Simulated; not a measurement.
The input, for the program:

```yaml
crystal:
  periodic: [false, false, false]
  atoms:
    - {symbol: C, position_ang: [-1.356024, 0.000000, 0.000000]}
    - {symbol: H, position_ang: [-1.719230, 1.027301, 0.000000]}
    - {symbol: H, position_ang: [-1.719230, -0.513650, 0.889668]}
    - {symbol: H, position_ang: [-1.719230, -0.513650, -0.889669]}
    - {symbol: H, position_ang: [0.331976, 0.000000, 0.000000]}
    - {symbol: O, position_ang: [1.321976, 0.000000, 0.000000]}
basis:
  gaussian: {orbitals: STO-3G}
magnetization: {spin_polarized: false, initial_magnetization: 2}
correlation: {active_space: {window: {electrons: 4, orbitals: 7}}}
accuracy: high
output: {forces: true}
```

```sh
$ dft run in.yaml --threads 1 --pin off --events-out ev --progress --plain --max-ram 2393MiB
```

The program prints:

```
221 factors; integrals over basis functions are off by at most 4.2e-8 eV
mean field evaluation 1: about -3085.4966 eV, gradient 1.2e1 eV
mean field evaluation 2: about -3085.5499 eV, gradient 1.2e1 eV
mean field evaluation 4: about -3086.4102 eV, gradient 1.0e0 eV
mean field evaluation 8: about -3086.4165 eV, gradient 3.6e-4 eV
mean field evaluation 16: about -3086.4165 eV, gradient 2.1e-6 eV
mean field evaluation 32: about -3086.4165 eV, gradient 6.4e-8 eV
mean field evaluation 64: about -3086.4165 eV, gradient 2.3e-9 eV
mean field evaluation 96: about -3086.4165 eV, gradient 2.2e-9 eV
mean field -3086.41653759 eV, -113.4237157081 hartree, gradient 2.6e-8 eV, S^2 2.000000; 4 other end points of the search recorded, 0 dependent functions left out
reference -3086.41653759 eV, -113.4237157081 hartree; 10, 8 occupied and 4, 6 virtual orbitals, 221 factors
state -3087.13447186 eV, -113.4500993061 hartree
the calculation of the forces begins
Total energy: -3087.13447186 eV, -113.4500993061 hartree
Atom 0 at    -1.356024     0.000000     0.000000 Å, force    -2.625311    -0.003531    -0.000000 eV/Å
Atom 1 at    -1.719230     1.027301     0.000000 Å, force     0.701122     0.072769     0.000000 eV/Å
Atom 2 at    -1.719230    -0.513650     0.889668 Å, force     0.700545    -0.034919     0.064628 eV/Å
Atom 3 at    -1.719230    -0.513650    -0.889669 Å, force     0.700545    -0.034919    -0.064628 eV/Å
Atom 4 at     0.331976     0.000000     0.000000 Å, force    -3.916595    -0.000053     0.000000 eV/Å
Atom 5 at     1.321976     0.000000     0.000000 Å, force     4.439694     0.000653     0.000000 eV/Å
Dipole moment:    -0.345703    -0.000110    -0.000000 e Å
```

Natural occupations: 1.9694 1.0010 1.0000 0.0295 0.0000 0.0000 0.0000.

Forces (eV/Å):
```
C   -2.625 -0.004  0.000
H    0.701  0.073  0.000
H    0.701 -0.035  0.065
H    0.701 -0.035 -0.065
H   -3.917  0.000  0.000
O    4.440  0.001  0.000
```

Ran on 1 thread of Arm Neoverse V2, shared host: 0.66 s wall, 0.07 GiB peak host memory.
